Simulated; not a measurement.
in.yaml

```yaml
crystal:
  periodic: [false, false, false]
  atoms:
    - {symbol: Sn, position_ang: [0.000000, 0.000000, 0.000000]}
    - {symbol: H, position_ang: [0.000000, 0.000000, 2.056000]}
basis:
  gaussian: {orbitals: def2-TZVPP}
total_charge: 1
magnetization: {spin_polarized: false, initial_magnetization: 2}
correlation: {method: fci, electrons: outside_noble_gas}
```

```sh
$ dft run in.yaml --threads 1 --pin off --events-out ev --progress --plain --max-ram 2393MiB
```

Q: Roughly how long does this take on 1 thread of Arm Neoverse V1, shared host, and how much host memory?

A: 6 s wall and 0.18 GiB.

```
945 factors; integrals over basis functions are off by at most 2.4e-7 eV
mean field evaluation 1: about -5811.5001 eV, gradient 7.7e0 eV
mean field evaluation 2: about -5811.5035 eV, gradient 7.7e0 eV
mean field evaluation 4: about -5811.8720 eV, gradient 1.1e0 eV
mean field evaluation 8: about -5811.9619 eV, gradient 2.2e-1 eV
mean field evaluation 16: about -5811.9617 eV, gradient 2.2e-1 eV
mean field -5811.96223295 eV, -213.5856725714 hartree, gradient 6.3e-6 eV, S^2 2.000000; 2 other end points of the search recorded, 0 dependent functions left out
mean field evaluation 32: about -5812.1802 eV, gradient 1.7e-1 eV
9 core orbitals not correlated: weight in the atoms' cores, before any rotation towards them, 1.000 or more for the frozen orbitals, at most 0.000 for the correlated occupied ones
reference -5811.96223295 eV, -213.5856725714 hartree; 3, 1 occupied and 52, 54 virtual orbitals, 945 factors
state -5813.65342851 eV, -213.6478228617 hartree
Total energy: -5813.65342851 eV, -213.6478228617 hartree
```

Natural occupations: 1.9192 0.9943 0.9855 0.0363 0.0272 0.0092 0.0072 0.0059 0.0028 0.0028 0.0028 0.0020 0.0011 0.0009 0.0004 0.0004 0.0003 0.0003 0.0003 0.0003 0.0002 0.0001 0.0001 0.0001.
